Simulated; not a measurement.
Input file:

```yaml
crystal:
  periodic: [false, false, false]
  atoms:
    - {symbol: Si, position_ang: [0.000000, 0.000000, 0.000000]}
    - {symbol: Al, position_ang: [0.000000, 0.000000, 2.397686]}
basis:
  gaussian: {orbitals: "6-31G*"}
total_charge: 1
magnetization: {spin_polarized: true, initial_magnetization: 2}
hamiltonian: {xc: {name: PBE}}
correlation: {method: ccsdt_q, electrons: outside_noble_gas}
accuracy: high
scf: {lower_state_search: light}
```

```sh
$ dft run in.yaml --threads 1 --pin off --events-out ev --progress --plain --max-ram 2393MiB
```

(1) Roughly how long does this take on 1 thread of AMD EPYC 7B13, shared host, and how much host memory?

```
629 factors; integrals over basis functions are off by at most 3.2e-9 eV
mean field evaluation 1: about -14450.7411 eV, gradient 1.9e1 eV
mean field evaluation 2: about -14450.7360 eV, gradient 1.9e1 eV
mean field evaluation 4: about -14455.1530 eV, gradient 4.7e0 eV
mean field evaluation 8: about -14455.3823 eV, gradient 1.5e-1 eV
mean field evaluation 16: about -14455.3828 eV, gradient 2.6e-5 eV
mean field evaluation 32: about -14455.2019 eV, gradient 2.0e-8 eV
mean field evaluation 64: about -14455.3803 eV, gradient 6.8e-2 eV
mean field evaluation 96: about -14444.7595 eV, gradient 8.8e0 eV
mean field evaluation 128: about -14452.4735 eV, gradient 1.8e0 eV
mean field -14455.38281421 eV, -531.2255202118 hartree, gradient 7.2e-8 eV, S^2 2.016443; 11 other end points of the search recorded, 0 dependent functions left out
10 core orbitals not correlated: weight in the atoms' cores, before any rotation towards them, 1.000 or more for the frozen orbitals, at most 0.000 for the correlated occupied ones
reference -14434.48384283 eV, -530.4574971795 hartree; 4, 2 occupied and 24, 26 virtual orbitals, 629 factors
second order -2.77227518 eV of doubles, -0.18404467 eV of singles
cycle   1  -3.24432826 eV  change   -2.9e-1 eV  update   9.4e-2
...
cycle  27  -3.70327227 eV  change   -1.0e-8 eV  update   4.2e-8
cycle  28  -3.70327228 eV  change   -1.7e-8 eV  update   4.3e-8
cycle  29  -3.70327230 eV  change   -2.0e-8 eV  update   2.6e-8
cycle  30  -3.70327233 eV  change   -2.4e-8 eV  update   1.7e-8
cycle  31  -3.70327233 eV  change  -6.5e-10 eV  update   9.4e-9
cycle  32  -3.70327233 eV  change    1.6e-9 eV  update   5.2e-9
cycle  33  -3.70327232 eV  change    2.9e-9 eV  update   2.9e-9
cycle  34  -3.70327232 eV  change    2.4e-9 eV  update   1.9e-9
cycle  35  -3.70327232 eV  change   7.2e-10 eV  update   1.1e-9
cycle  36  -3.70327232 eV  change   4.8e-10 eV  update  5.7e-10
perturbative correction -0.01634445 eV, -0.0006006473 hartree
Total energy: -14438.20345960 eV, -530.5941905744 hartree
```

Answers

(1) 15 s wall and 0.21 GiB.
